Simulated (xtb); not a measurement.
# A workflow on [C3H5N2]+ (SMILES c1c[nH+]c[nH]1), part 2 of 2

xtb 6.7.1 later snapshot.

**4. Vibrational wavenumbers at GFN2-xTB (N3, N5 given mass 15.00011 u) (run 3)**

.CHRG

```
1
```

.UHF

```
0
```

xcontrol

```
$hess
   modify mass: 3,15.00011
   modify mass: 5,15.00011
$end
```

mol.xyz

```xyz
10

C      0.06810400     0.56723800    -1.01591000
C     -0.07444300    -0.77898600    -0.86376900
N     -0.11129700    -1.02208900     0.47598700
C      0.00383500     0.12735100     1.13031300
N      0.11369000     1.10231500     0.23587900
H      0.13767800     1.15887400    -1.90647500
H     -0.14954700    -1.55396900    -1.59979700
H     -0.21083200    -1.93611000     0.90051200
H      0.00743600     0.24759100     2.19752200
H      0.21537600     2.08779400     0.44575800
```

Command:

```sh
$ xtb mol.xyz --gfn 2 --input xcontrol --hess > xtb.out
```

Log, cut to the lines that bear on the results:

```text
* xtb version 6.7.1
[...]
          :  # basis functions                  25          :
[...]
          :  # electrons                        26          :
[...]
          :  Hamiltonian                  GFN2-xTB          :
[...]
          :  net charge                          1          :
          :  unpaired electrons                  0          :
[...]
   *** convergence criteria satisfied after 10 iterations ***
[...]
         ::                     SUMMARY                     ::
         :::::::::::::::::::::::::::::::::::::::::::::::::::::
         :: total energy             -14.401845293385 Eh    ::
         :: gradient norm              0.000054302034 Eh/a0 ::
         :: HOMO-LUMO gap              4.858484355440 eV    ::
         ::.................................................::
         :: SCC energy               -14.635554988799 Eh    ::
         :: -> isotropic ES            0.104990185745 Eh    ::
         :: -> anisotropic ES         -0.013236875044 Eh    ::
         :: -> anisotropic XC          0.011716668966 Eh    ::
         :: -> dispersion             -0.004525560054 Eh    ::
         :: repulsion energy           0.233709695414 Eh    ::
         :: add. restraining           0.000000000000 Eh    ::
         :: total charge               1.000000000000 e     ::
         :::::::::::::::::::::::::::::::::::::::::::::::::::::
[...]
        13        2.0000           -0.6228714             -16.9492 (HOMO)
        14                         -0.4443251             -12.0907 (LUMO)
[...]
     #   Z          covCN         q      C6AA      α(0)
     1   6          3.055     0.013    27.664     8.626
     2   6          3.055     0.013    27.664     8.626
     3   7          2.841     0.009    21.091     6.821
     4   6          3.050     0.076    26.267     8.406
     5   7          2.841     0.009    21.091     6.821
     6   1          0.926     0.131     1.527     1.932
     7   1          0.926     0.131     1.527     1.932
     8   1          0.860     0.239     0.926     1.507
     9   1          0.926     0.138     1.473     1.898
    10   1          0.860     0.239     0.926     1.507
[...]
          | TOTAL ENERGY              -14.401845293403 Eh   |
          | TOTAL ENTHALPY            -14.315854211991 Eh   |
          | TOTAL FREE ENERGY         -14.346416752814 Eh   |
          | GRADIENT NORM               0.000054432112 Eh/α |
[...]
```

Standard error:

```text
normal termination of xtb
```

It also wrote vibspectrum:

```text
$vibrational spectrum
#  mode     symmetry     wave number   IR intensity    selection rules
#                         cm**(-1)      (km*mol⁻¹)        IR
     1                      -0.00         0.00000          -
     2                      -0.00         0.00000          -
     3                      -0.00         0.00000          -
     4                      -0.00         0.00000          -
     5                      -0.00         0.00000          -
     6                       0.00         0.00000          -
     7        a            596.42         3.62358         YES
     8        a            598.53         0.00309         NO
     9        a            734.65         0.02590         YES
    10        a            758.11       239.57648         YES
    11        a            797.53        15.78298         YES
    12        a            825.87         0.00130         NO
    13        a            834.08        19.20357         YES
    14        a            847.03         0.29709         YES
    15        a            862.74         0.00783         NO
    16        a           1046.75        36.10943         YES
    17        a           1071.84        41.97506         YES
    18        a           1106.56        26.04016         YES
    19        a           1115.60         0.00729         NO
    20        a           1191.03         5.44788         YES
    21        a           1200.72         5.38884         YES
    22        a           1370.45         1.29730         YES
    23        a           1371.30         1.64806         YES
    24        a           1461.29        39.99807         YES
    25        a           1522.79        18.08432         YES
    26        a           3155.16        46.25152         YES
    27        a           3179.31        30.48567         YES
    28        a           3193.90        22.07953         YES
    29        a           3393.38       245.02490         YES
    30        a           3401.42        20.72253         YES
$end
```

It took 0.24 s on 1 thread of Arm Neoverse N1, shared host.

**5. The harmonic vibrations at GFN2-xTB (N3 given mass 15.00011 u) (run 4)**

detailed.inp

```
$chrg 1
$spin 0
$hess
   isotope: 3,15.00011
$end
```

mol.xyz

```xyz
10
C3H5N2
C      0.06810     0.56724    -1.01591
C     -0.07444    -0.77899    -0.86377
N     -0.11130    -1.02209     0.47599
C      0.00384     0.12735     1.13031
N      0.11369     1.10232     0.23588
H      0.13768     1.15887    -1.90648
H     -0.14955    -1.55397    -1.59980
H     -0.21083    -1.93611     0.90051
H      0.00744     0.24759     2.19752
H      0.21538     2.08779     0.44576
```

Command:

```sh
$ xtb mol.xyz --input detailed.inp --gfn 2 --hess > out.txt 2> xtb.err
```

Log, cut to the lines that bear on the results:

```text
* xtb version 6.7.1
[...]
          :  # basis functions                  25          :
[...]
          :  # electrons                        26          :
[...]
          :  Hamiltonian                  GFN2-xTB          :
[...]
          :  net charge                          1          :
          :  unpaired electrons                  0          :
[...]
   *** convergence criteria satisfied after 10 iterations ***
[...]
         ::                     SUMMARY                     ::
         :::::::::::::::::::::::::::::::::::::::::::::::::::::
         :: total energy             -14.401845293435 Eh    ::
         :: gradient norm              0.000054368578 Eh/a0 ::
         :: HOMO-LUMO gap              4.858465319921 eV    ::
         ::.................................................::
         :: SCC energy               -14.635554505415 Eh    ::
         :: -> isotropic ES            0.104990197609 Eh    ::
         :: -> anisotropic ES         -0.013236960241 Eh    ::
         :: -> anisotropic XC          0.011716654902 Eh    ::
         :: -> dispersion             -0.004525559324 Eh    ::
         :: repulsion energy           0.233709211981 Eh    ::
         :: add. restraining           0.000000000000 Eh    ::
         :: total charge               1.000000000000 e     ::
         :::::::::::::::::::::::::::::::::::::::::::::::::::::
[...]
        13        2.0000           -0.6228709             -16.9492 (HOMO)
        14                         -0.4443253             -12.0907 (LUMO)
[...]
     #   Z          covCN         q      C6AA      α(0)
     1   6          3.055     0.013    27.664     8.626
     2   6          3.055     0.013    27.664     8.626
     3   7          2.841     0.009    21.091     6.821
     4   6          3.050     0.076    26.267     8.406
     5   7          2.841     0.009    21.091     6.821
     6   1          0.926     0.131     1.527     1.932
     7   1          0.926     0.131     1.527     1.932
     8   1          0.860     0.239     0.926     1.507
     9   1          0.926     0.138     1.473     1.898
    10   1          0.860     0.239     0.926     1.507
[...]
          | TOTAL ENERGY              -14.401845293453 Eh   |
          | TOTAL ENTHALPY            -14.315696269783 Eh   |
          | TOTAL FREE ENERGY         -14.346209842137 Eh   |
          | GRADIENT NORM               0.000054612941 Eh/α |
[...]
```

Standard error:

```text
normal termination of xtb
```

It also wrote vibspectrum:

```text
$vibrational spectrum
#  mode     symmetry     wave number   IR intensity    selection rules
#                         cm**(-1)      (km*mol⁻¹)        IR
     1                      -0.00         0.00000          -
     2                      -0.00         0.00000          -
     3                      -0.00         0.00000          -
     4                       0.00         0.00000          -
     5                       0.00         0.00000          -
     6                       0.00         0.00000          -
     7        a            597.62         1.76649         YES
     8        a            603.93         1.22643         YES
     9        a            736.90         0.92393         YES
    10        a            759.16       241.32249         YES
    11        a            797.67        14.42825         YES
    12        a            825.88         0.00134         NO
    13        a            834.35        18.39179         YES
    14        a            850.59         0.22177         YES
    15        a            870.97         0.00849         NO
    16        a           1048.02        35.70019         YES
    17        a           1071.97        42.24233         YES
    18        a           1107.84        26.18855         YES
    19        a           1116.63         0.38397         YES
    20        a           1191.96         5.23373         YES
    21        a           1209.50         5.10714         YES
    22        a           1372.68         1.00775         YES
    23        a           1386.19         2.55043         YES
    24        a           1470.37        39.17297         YES
    25        a           1526.61        18.13671         YES
    26        a           3155.16        46.24294         YES
    27        a           3179.30        30.48583         YES
    28        a           3193.90        22.08191         YES
    29        a           3395.62       213.94193         YES
    30        a           3407.17        53.33139         YES
$end
```

Run time: 0.27 s. Hardware: 1 thread of Arm Neoverse N1, shared host.

**6. Results**

This closing draws on all 2 parts.

| quantity | value |
| --- | --- |
| run 1, GFN2-xTB: total energy at the end | -14.40185 Eh |
| run 1, GFN2-xTB: HOMO energy | -16.95 eV |
| run 1, GFN2-xTB: LUMO energy | -12.09 eV |
| run 1, GFN2-xTB: HOMO–LUMO gap | 4.86 eV |
| run 1, GFN2-xTB: dispersion energy | -11.88 kJ/mol |
| run 1, GFN2-xTB: mean polarisability (D4 model) | 48.1 bohr³ |
| run 2, GFN2-xTB: lowest harmonic wavenumber | 603 cm⁻¹ |
| run 2, GFN2-xTB: highest harmonic wavenumber | 3410 cm⁻¹ |
| run 2, GFN2-xTB: zero-point energy | 214.0 kJ/mol |
| run 3, GFN2-xTB: lowest harmonic wavenumber | 596 cm⁻¹ |
| run 3, GFN2-xTB: highest harmonic wavenumber | 3401 cm⁻¹ |
| run 3, GFN2-xTB: zero-point energy | 213.2 kJ/mol |
| run 4, GFN2-xTB: lowest harmonic wavenumber | 598 cm⁻¹ |
| run 4, GFN2-xTB: highest harmonic wavenumber | 3407 cm⁻¹ |
| run 4, GFN2-xTB: zero-point energy | 213.6 kJ/mol |

The optimisation (run 1, GFN2-xTB) took 4 steps and changed the energy by -0.000 eV. All 24 modes (run 2, GFN2-xTB) are real, so the shape is a minimum at this level. Mulliken charges (run 2, GFN2-xTB) run from +0.01 on N3 to +0.24 on H8. All 24 modes (run 3, GFN2-xTB) are real, so the shape is a minimum at this level. Mulliken charges (run 3, GFN2-xTB) run from +0.01 on N3 to +0.24 on H8. All 24 modes (run 4, GFN2-xTB) are real, so the shape is a minimum at this level.
